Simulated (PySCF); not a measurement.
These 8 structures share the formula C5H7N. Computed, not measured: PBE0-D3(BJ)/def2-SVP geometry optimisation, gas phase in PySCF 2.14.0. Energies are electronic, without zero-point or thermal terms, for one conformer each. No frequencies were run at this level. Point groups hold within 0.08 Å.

**Question.** Order them by energy at this level, lowest first, and give relative energies in kcal/mol.
A. `Cn1cccc1`
B. `[CH2:1]=[N:2][C:3]1=[CH:4][CH2:5][CH2:6]1` with C1–N2–C3–C4 180°
C. `C#C[C@@H]1N[C@@H]1C`
D. `[CH2:1]=[C:2]=[CH:3]/[CH:4]=[N:5]/[CH3:6]` with C2–C3–C4–N5 180°
E. `C[C@@H]1C[C@H]1C#N`
F. 3-methyl-2-butenenitrile, `CC(C)=CC#N`
G. `[CH:1]#[C:2][C:3]1([NH2:4])[CH2:5][CH2:6]1` with C2–C3–N4–H 59° and -59°
H. `[CH3:1]/[N:2]=[CH:3]\[C:4]1=[CH:5][CH2:6]1` with N2–C3–C4–C5 -1°

**Answer.** A (0.0), F (13.9), E (21.0), B (43.9), D (50.6), G (60.6), C (65.4), H (70.2).

As drawn, the lowest has an aromatic ring, which the highest lacks; the highest has a three-membered ring, a C=N bond and a C=C bond outside aromatic rings, which the lowest lacks.

```csv
SMILES,E (Eh),E rel (kcal/mol),dipole (D),point group,"A, B, C (MHz)"
Cn1cccc1,-249.01697,0.0,2.24,near Cs,"8726, 3578, 2580"
CC(C)=CC#N,-248.99476,13.9,4.71,Cs,"8402, 2181, 1769"
C[C@@H]1C[C@H]1C#N,-248.98347,21.0,4.38,C1,"9481, 2143, 1932"
C=NC1=CCC1,-248.94705,43.9,1.61,Cs,"10318, 2673, 2182"
C=C=C/C=N/C,-248.93637,50.6,1.54,Cs,"21684, 1388, 1328"
C#CC1(N)CC1,-248.92042,60.6,0.51,Cs,"5965, 3061, 2434"
C#C[C@@H]1N[C@@H]1C,-248.91271,65.4,1.56,C1,"6389, 2889, 2275"
C/N=C\C1=CC1,-248.90503,70.2,1.94,Cs,"9202, 2472, 1999"
```

Time and hardware: 8 timed runs behind this (PBE0-D3(BJ)/def2-SVP geometry optimisation; inputs of 13 atoms) took 11 to 85 s of wall time each (median 22 s), on one thread of various Arm Neoverse processors (where recorded). Some hosts were shared with other jobs, which can slow a run.
